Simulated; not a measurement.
Input file:

```yaml
crystal:
  periodic: [false, false, false]
  atoms:
    - {symbol: F, position_ang: [-0.028400, -0.666042, 2.274898]}
    - {symbol: Si, position_ang: [-0.029233, 0.576339, 1.260997]}
    - {symbol: Ge, position_ang: [0.018731, -0.048638, -1.082532]}
basis:
  gaussian: {orbitals: STO-3G}
magnetization: {spin_polarized: false, initial_magnetization: 3}
correlation: {method: fic_mrcisd_q, electrons: outside_noble_gas}
scf: {lower_state_search: off}
output: {forces: true}
```

```sh
$ dft run in.yaml --threads 1 --pin off --events-out ev --progress --plain --max-ram 2393MiB
```

(1) One thing in this input was set wrong on purpose, beside settings that are merely unusual. What is the gravest fault, and what does the program do?

Answers

(1) Method needs an active space. How the run ends: refused.
```
Error: this correlation method needs an active space: name one as the reference
```

The CCSD(T)/STO-3G run behind this (3 atoms in its input) lasted 0.03 s of wall time on one thread of Arm Neoverse V2. The host was shared with other jobs. The program was a development build.
